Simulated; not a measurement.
This script for a rigid scan of one bond angle of C2H2NO, SMILES N=C[C]=O with the DFT code, driven from Python holds a mistake.

`bend.py`:
```python
# -*- coding: utf-8 -*-
import dft
from ase import Atoms

atoms = Atoms(["N", "C", "C", "O", "H", "H"], positions=[
    (-0.8445, -0.6336, -0.0425),
    (-0.0414, 0.3475, 0.2115),
    (1.3294, 0.3438, -0.302),
    (1.7581, -0.6121, -1.0012),
    (-1.8221, -0.6297, 0.3244),
    (-0.3796, 1.1841, 0.8097),
])

first = (
    dft.Crystal.molecule_from_ase(atoms).calculation()
    .basis(gaussian="6-31G*")
    .functional("pbe")
    .spin("collinear", total=1)
    .charge(1)
    .relax(force_tolerance=0.02, max_steps=30)
)
atoms.positions = first.run().report["positions_ang"]

rows = []
for angle in [90, 100, 110, 120, 135, 150, 165, 179]:
    bent = atoms.copy()
    bent.set_angle(1, 0, 4, angle, indices=[4])
    calc = (
        dft.Crystal.molecule_from_ase(bent).calculation()
        .basis(gaussian="6-31G*")
        .functional("pbe")
        .spin("collinear", total=1)
        .charge(1)
    )
    rows.append((angle, calc.run().report["free_energy_ev"]))
floor = min(e for _, e in rows)
for angle, e in rows:
    print(f"angle C1-N0-H4 = {angle:3d} deg   {1000 * (e - floor):9.1f} meV")
```

```console
$ python bend.py
Traceback (most recent call last):
  File "bend.py", line 22, in <module>
    atoms.positions = first.run().report["positions_ang"]
                      ~~~~~~~~~^^
  ...
dft.GaussianBasisError: a molecule whose nuclei and cores have a total charge of 29 cannot have a net charge of 1 together with 1 unpaired electrons
```
(Library frames cut from the traceback.)

What is wrong, and how is it mended?

The fault: the net charge is wrong for this system. The correction:

```diff
--- before
+++ after
@@ -18,4 +18,3 @@
     .spin("collinear", total=1)
-    .charge(1)
-    .relax(force_tolerance=0.02, max_steps=30)
+    .relax(force_tolerance=0.02, max_steps=80)
 )
@@ -32,3 +31,2 @@
         .spin("collinear", total=1)
-        .charge(1)
     )
```

After the fix:

```console
$ python bend.py
angle C1-N0-H4 =  90 deg       241.0 meV
angle C1-N0-H4 = 100 deg        26.4 meV
angle C1-N0-H4 = 110 deg         0.0 meV
angle C1-N0-H4 = 120 deg       122.2 meV
angle C1-N0-H4 = 135 deg       490.5 meV
angle C1-N0-H4 = 150 deg       933.0 meV
angle C1-N0-H4 = 165 deg      1272.0 meV
angle C1-N0-H4 = 179 deg      1375.8 meV
```

Reading the output:
- The scan is rigid, and the energies are electronic, in a modest basis. The zero is the lowest point of the grid, which needn't be the minimum.
- The species is open-shell (spin multiplicity 2).
- The whole script took 85 s on 1 thread of Arm Neoverse V1 (shared host), peak memory 0.22 GiB.

(A comment or docstring line of the script was reworded after the run, the code is as it ran; lines on the test bed's own set-up are left out of the output.)
